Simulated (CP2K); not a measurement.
# C4H9ClO (2-chloroethyl ethyl ether) at PM6, part 2 of 2

CP2K 2026.2.

## Step 3: The triplet, same level

Contents of qs.inp:

```
&GLOBAL
    PROJECT_NAME qs
    RUN_TYPE ENERGY_FORCE
    PRINT_LEVEL MEDIUM
&END GLOBAL
&FORCE_EVAL
    METHOD QS
    &DFT
        MULTIPLICITY 3
        UKS T
        &QS
            METHOD PM6
            EPS_DEFAULT 1.0E-10
            &SE
                &COULOMB
                    CUTOFF [angstrom] 50
                    RC_RANGE [angstrom] 0
                &END COULOMB
                &EXCHANGE
                    CUTOFF [angstrom] 50
                    RC_RANGE [angstrom] 0
                &END EXCHANGE
            &END SE
        &END QS
        &POISSON
            PERIODIC NONE
            POISSON_SOLVER ANALYTIC
        &END POISSON
        &SCF
            SCF_GUESS ATOMIC
            EPS_SCF 1.0E-06
            MAX_SCF 100
            &DIAGONALIZATION
                ALGORITHM STANDARD
            &END DIAGONALIZATION
            &MIXING
                METHOD DIRECT_P_MIXING
                ALPHA 0.4
            &END MIXING
        &END SCF
        &PRINT
            &MOMENTS
                PERIODIC F
                REFERENCE COM
                MAX_MOMENT 1
            &END MOMENTS
            &MO ON
                ENERGIES T
                OCCUPATION_NUMBERS T
                NDIGITS 6
                &EACH
                    QS_SCF 0
                &END EACH
                ADD_LAST NUMERIC
            &END MO
            &HIRSHFELD OFF
            &END HIRSHFELD
        &END PRINT
    &END DFT
    ! structure
    &SUBSYS
        ! vacuum box
        &CELL
            ABC 13.3 16.5 12.8
            PERIODIC NONE
        &END CELL
        &COORD
            UNIT bohr
            C      0.8779290    -4.4741534    -0.2375575
            C      1.1437756    -1.6395075     0.1510458
            O     -0.8869430    -0.4336921    -1.1060189
            C     -0.7143921     2.2036852    -1.2717101
            C     -1.3652137     3.5208999     1.2207253
            Cl    -1.4635551     6.8446069     0.7524700
            H     -0.9107346    -5.1161311     0.5387231
            H      0.9118873    -4.9103588    -2.2434451
            H      2.4163739    -5.4593999     0.6983861
            H      1.1142014    -1.1978029     2.1813109
            H      2.9495034    -0.9665382    -0.6330394
            H      1.1828174     2.7860610    -1.8926552
            H     -2.0860498     2.7596238    -2.7139113
            H      0.0517029     3.1595465     2.6711846
            H     -3.2213027     2.9231418     1.8844727
        &END COORD
        &TOPOLOGY
            &CENTER_COORDINATES
            &END CENTER_COORDINATES
        &END TOPOLOGY
    &END SUBSYS
    &PRINT
        &FORCES ON
        &END FORCES
    &END PRINT
&END FORCE_EVAL
```

Launch:

```sh
$ OMP_NUM_THREADS=1 cp2k.psmp -i qs.inp -o qs.out
```

Standard output:

```text
CP2K| version string:                                       CP2K version 2026.2
 CP2K| Input file name                                                    qs.inp

 GLOBAL| Basis set file name                                           BASIS_SET
 GLOBAL| Potential file name                                           POTENTIAL
 GLOBAL| Coordinate file name                                      __STD_INPUT__
 GLOBAL| Method name                                                        CP2K
 GLOBAL| Project name                                                         qs
 GLOBAL| Run type                                                   ENERGY_FORCE
 GLOBAL| FFT library                                                       FFTW3
 GLOBAL| Diagonalization library                                       ScaLAPACK
 GLOBAL| Global print level                                               MEDIUM
 GLOBAL| Total number of message passing processes                             1
 GLOBAL| Number of threads for this process                                    1
 GLOBAL| CPU model name                                                  UNKNOWN

 CELL| Volume [angstrom^3]:                                          2808.960000
 CELL| Vector a [angstrom]:      13.300     0.000     0.000   |a| =    13.300000
 CELL| Vector b [angstrom]:       0.000    16.500     0.000   |b| =    16.500000
 CELL| Vector c [angstrom]:       0.000     0.000    12.800   |c| =    12.800000
 CELL| Angle (b,c), alpha [degree]:                                    90.000000
 CELL| Angle (a,c), beta  [degree]:                                    90.000000
 CELL| Angle (a,b), gamma [degree]:                                    90.000000
 CELL| Numerically orthorhombic:                                             YES
 CELL| Periodicity                                                          NONE

 GENERATE|  Preliminary Number of Bonds generated:                             0
 GENERATE|  Achieved consistency in connectivity generation.

                                   2008 - 2015

 SEMIEMPIRICAL|                             Coulomb Integral cutoff/taper values
 SEMIEMPIRICAL| Cutoff [a.u.]                                             94.486
 SEMIEMPIRICAL| Taper  [a.u.]                                             94.486
 SEMIEMPIRICAL| Range  [a.u.]                                              0.000

 SEMIEMPIRICAL|                            Exchange Integral cutoff/taper values
 SEMIEMPIRICAL| Cutoff [a.u.]                                             94.486
 SEMIEMPIRICAL| Taper  [a.u.]                                             94.486
 SEMIEMPIRICAL| Range  [a.u.]                                              0.000

 ATOMIC KIND INFORMATION

  1. Atomic kind: C                                     Number of atoms:       4

     Orbital Basis Set                                             Carbon_STO-6G

       Number of orbital shell sets:                                           2
       Number of orbital shells:                                               2
       Number of primitive Cartesian functions:                               12
       Number of Cartesian basis functions:                                    4
       Number of spherical basis functions:                                    4
       Norm type:                                                              2

     AE Potential information for                                         Carbon
       Gaussian exponent of the core charge distribution:               3.373250
       Electronic configuration (s p d ...):                       2   2   0   0

  2. Atomic kind: O                                     Number of atoms:       1

     Orbital Basis Set                                             Oxygen_STO-6G

       Number of orbital shell sets:                                           2
       Number of orbital shells:                                               2
       Number of primitive Cartesian functions:                               12
       Number of Cartesian basis functions:                                    4
       Number of spherical basis functions:                                    4
       Norm type:                                                              2

     AE Potential information for                                         Oxygen
       Gaussian exponent of the core charge distribution:               3.753049
       Electronic configuration (s p d ...):                       2   4   0   0

  3. Atomic kind: Cl                                    Number of atoms:       1

     Orbital Basis Set                                           Chlorine_STO-6G

       Number of orbital shell sets:                                           3
       Number of orbital shells:                                               3
       Number of primitive Cartesian functions:                               18
       Number of Cartesian basis functions:                                   10
       Number of spherical basis functions:                                    9
       Norm type:                                                              2

     AE Potential information for                                       Chlorine
       Gaussian exponent of the core charge distribution:               2.040608
       Electronic configuration (s p d ...):                       2   5   0   0

  4. Atomic kind: H                                     Number of atoms:       9

     Orbital Basis Set                                           Hydrogen_STO-6G

[... 84 lines left out ...]
  Step     Update method      Time    Convergence         Total energy    Change
[... 49 lines left out ...]
  *** SCF run converged in    47 steps ***

  Core-core repulsion energy [eV]:                           3362.27755178850612
  Core Hamiltonian energy [eV]:                             -1856.32275647731603
  Two-electron integral energy [eV]:                        -5320.52365173970702
  Electronic energy [eV]:                                   -4516.58458234716909

  Total energy [eV]:                                        -1154.30703055866297

  Atomic reference energy [eV]:                              1155.88155592806879
  Heat of formation [kcal/mol]:                                36.30942047050968

 MO| ALPHA EIGENVALUES AND OCCUPATION NUMBERS
 MO|
 MO|  Index      Eigenvalue [a.u.]        Eigenvalue [eV]             Occupation
 MO|      1              -1.227337             -33.397529               1.000000
 MO|      2              -1.050302             -28.580172               1.000000
 MO|      3              -1.006631             -27.391826               1.000000
[... 16 lines of this table left out ...]
 MO|     20              -0.216561              -5.892932               1.000000
 MO| Sum:                                                              20.000000
 MO| E(Fermi):           -0.216561 a.u.         -5.892932 eV

 MO| BETA EIGENVALUES AND OCCUPATION NUMBERS
 MO|
 MO|  Index      Eigenvalue [a.u.]        Eigenvalue [eV]             Occupation
 MO|      1              -1.141499             -31.061762               1.000000
 MO|      2              -1.040773             -28.320881               1.000000
 MO|      3              -0.971729             -26.442101               1.000000
[... 14 lines of this table left out ...]
 MO|     18              -0.325057              -8.845246               1.000000
 MO| Sum:                                                              18.000000
 MO| E(Fermi):           -0.325057 a.u.         -8.845246 eV

 POPULATION ANALYSIS

 # Atom  Element  Kind  Atomic population (alpha,beta)   Net charge  Spin moment
      1     C        1           2.246754     2.237668    -0.484422     0.009086
      2     C        1           2.026313     2.059019    -0.085332    -0.032706
      4     C        1           2.103997     2.012540    -0.116536     0.091457
[... 11 lines of this table left out ...]
     15     H        4           0.419249     0.428996     0.151756    -0.009747
 # Total charge and spin        20.000000    18.000000     0.000000

 SE_DIPOLE| Dipole type                                             non-periodic
 SE_DIPOLE| Moment [a.u.]          -0.86531938       2.19019869       0.28064430
 SE_DIPOLE| Moment [Debye]         -2.19942227       5.56692927       0.71332659
 SE_DIPOLE| Derivative [a.u.]       0.00000000       0.00000000       0.00000000

 ENERGY| Total FORCE_EVAL ( QS ) energy [hartree]            -42.420004680528578

 FORCES| Atomic forces [hartree/bohr]
 FORCES|   Atom     x               y               z               |f|
 FORCES|      1 -2.61368401E-03  9.75085311E-03 -7.62414406E-04   1.01238212E-02
 FORCES|      2  2.36142711E-02 -2.06590175E-02  6.68657626E-03   3.20801981E-02
 FORCES|      3 -1.94013771E-02 -6.96331670E-03  6.29141508E-04   2.06227309E-02
[... 12 lines of this table left out ...]
 FORCES| Sum     1.57859836E-15 -1.11195775E-15  1.41553436E-15
 FORCES| Total atomic force                                       2.39419305E-15

 MEMORY| Estimated peak process memory [MiB]                                 139

 -------------------------------------------------------------------------------
 ----                             MULTIGRID INFO                            ----
 -------------------------------------------------------------------------------
 total grid count     :          2352              cutoff [a.u.]            1.00

 -------------------------------------------------------------------------------
 -                                                                             -
 -                                T I M I N G                                  -
 -                                                                             -
 -------------------------------------------------------------------------------
 SUBROUTINE                       CALLS  ASD         SELF TIME        TOTAL TIME
                                MAXIMUM       AVERAGE  MAXIMUM  AVERAGE  MAXIMUM
 CP2K                                 1  1.0    0.005    0.005    0.262    0.262
 qs_forces                            1  2.0    0.000    0.000    0.249    0.249
 qs_energies                          1  3.0    0.000    0.000    0.242    0.242
 scf_env_do_scf                       1  4.0    0.000    0.000    0.238    0.238
 scf_env_do_scf_inner_loop           47  5.0    0.004    0.004    0.238    0.238
 qs_scf_new_mos                      47  6.0    0.001    0.001    0.161    0.161
 calculate_dm_sparse                 94  7.0    0.000    0.000    0.083    0.083
 cp_dbcsr_plus_fm_fm_t               94  8.0    0.002    0.002    0.083    0.083
 dbcsr_multiply_generic              94  9.0    0.005    0.005    0.065    0.065
 rebuild_ks_matrix                   48  6.9    0.000    0.000    0.065    0.065
 build_se_fock_matrix                48  7.9    0.001    0.001    0.065    0.065
 qs_ks_update_qs_env                 47  6.0    0.000    0.000    0.064    0.064
 build_fock_matrix_coulomb           48  8.9    0.017    0.017    0.042    0.042
 eigensolver_simple                  94  7.0    0.004    0.004    0.031    0.031
 cp_fm_syevd                         94  8.0    0.027    0.027    0.027    0.027
 -------------------------------------------------------------------------------

 -------------------------------------------------------------------------------
```

Wall time 0.71 s (1 thread of Arm Neoverse N1, shared host); peak memory 0.14 GiB.

## Step 4: Outcome

The summary covers parts 1 to 2.

At PM6:

| quantity | value |
| --- | --- |
| singlet: total energy | -42.57951 Eh |
| singlet: dipole moment | 2.20 D |
| singlet: HOMO energy | -10.10 eV |
| singlet: LUMO energy | 0.61 eV |
| singlet: HOMO–LUMO gap | 10.71 eV |
| singlet: heat of formation at this unrelaxed shape | -63.8 kcal/mol |
| singlet: largest force on an atom | 1.522 eV/Å |
| triplet: total energy | -42.42000 Eh |
| triplet: dipole moment | 6.03 D |
| triplet: HOMO energy (highest over α and β) | -5.89 eV |
| triplet: heat of formation at this unrelaxed shape | 36.3 kcal/mol |
| triplet: largest force on an atom | 2.539 eV/Å |
| vertical energy of the triplet above the singlet | 4.340 eV |

**Reading.** At this shape the triplet lies 4.34 eV (419 kJ/mol) above the singlet. The largest force (singlet) is 1.52 eV/Å: the shape isn't a stationary point for this species at this level.
